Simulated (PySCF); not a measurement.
Species: C3H7NO2.
Bonds: C1–C2, C2–C3, C3–N4, N4–O5 (double), N4–O6. Hydrogens: H7, H8, H9 on C1; H10, H11 on C2; H12, H13 on C3.

Computed with core-valence-separated Tamm–Dancoff BHandHLYP/aug-pcX-1 (pcseg-1 on H) in PySCF, non-relativistic, gas phase, PBE0-D3(BJ)/def2-SVP geometry. BHandHLYP without relativity tends to put these K edges a few eV too low, so spacings mean more than positions.

(1) What does the C 1s absorption edge look like?

(2) What does the O 1s absorption edge look like?

(3) What does the N 1s absorption edge look like?

Results:

(1) 
```
E (eV)       f  core hole on  main final orbital
285.15  0.0005            C1         LUMO (99 %)
285.22  0.0022            C2         LUMO (98 %)
285.37  0.0006            C3         LUMO (98 %)
285.50  0.0098            C1       LUMO+1 (52 %)
285.88  0.0194            C2       LUMO+1 (75 %)
286.16  0.0295            C1       LUMO+3 (35 %)
286.45  0.0161            C1       LUMO+4 (30 %)
286.61  0.0259            C2       LUMO+4 (39 %)
286.79  0.0118            C1              spread
286.83  0.0602            C3              spread
287.18  0.0054            C2       LUMO+2 (86 %)
287.35  0.0242            C3       LUMO+1 (43 %)
287.40  0.0046            C1              spread
287.46  0.0030            C2       LUMO+3 (60 %)
287.68  0.0092            C1              spread
```

The first line with a tenth or more of the strongest one's intensity is at 285.50 eV (f = 0.010), with the hole on C1 (methyl carbon). The strongest listed is at 286.83 eV (f = 0.060; C3).

(2) 
| E (eV) | f | core hole on | main final orbital | polarisation |
| --- | --- | --- | --- | --- |
| 528.91 | 0.0434 | O6 | LUMO (90 %) | – |
| 528.95 | 0.0426 | O5 | LUMO (90 %) | normal to the local trigonal plane |
| 534.85 | 0.0017 | O5 + O6 | LUMO+1 (2 roots, f summed) | – |
| 535.63 | 0.0028 | O5 | LUMO+2 (60 %) | mixed |
| 535.71 | 0.0042 | O6 | LUMO+2 (42 %) | – |
| 535.78 | 0.0070 | O5 | LUMO+3 (53 %) | in the local trigonal plane |
| 535.83 | 0.0054 | O5/O6 | spread (2 roots, f summed) | – |
| 535.87 | 0.0061 | O6 | spread | – |
| 536.23 | 0.0119 | O5 | spread | in the local trigonal plane |

The first line with a tenth or more of the strongest one's intensity is at 528.91 eV (f = 0.043), with the hole on O6 (nitro oxygen). It is also the strongest listed.

(3) 
```tsv
E (eV)	f	core hole on	main final orbital	polarisation
400.22	0.0783	N4	LUMO (91 %)	normal to the local trigonal plane
407.59	0.0438	N4	spread	in the local trigonal plane
407.79	0.0024	N4	LUMO+1 (55 %)	in the local trigonal plane
408.70	0.0001	N4	LUMO+2 (40 %)	–
408.77	0.0005	N4	LUMO+4 (39 %)	–
408.82	0.0003	N4	LUMO+3 (42 %)	–
409.52	0.0022	N4	LUMO+5 (65 %)	in the local trigonal plane
```

The first line with a tenth or more of the strongest one's intensity is at 400.22 eV (f = 0.078), with the hole on N4 (nitro nitrogen), polarised normal to the local trigonal plane: a 1s→π* resonance. It is also the strongest listed.

Roots within 0.03 eV whose holes lie on the same, on equivalent or on shared atoms are summed into one line, and the highest roots are left out, as the search may have cut off their partners. Final orbitals are the ground state's empty Kohn–Sham orbitals. A dash: too weak, shared between unlike atoms, or no plane or axis to refer to.

**Question.** What length of transition dipole belongs to the line at 285.88 eV?

**Answer.** From f = (2/3) ΔE |μ|² in atomic units, with ΔE = 10.506 Eh and f = 0.0194: |μ| = 0.053 au = 0.13 D.

Only the lowest roots of each edge were sought.

Conformer computed: `[CH3:1][CH2:2][CH2:3][N+:4](=[O:5])[O-:6]`: C1–C2–C3–N4 64°, C2–C3–N4–O5 34°.

One conformer stands for the species.

The PySCF run behind this (13 atoms in its input) took 18 s on one thread of Intel Xeon Platinum 8375C, with a peak memory of 0.96 GiB. The host was shared with other jobs, which can slow a run.
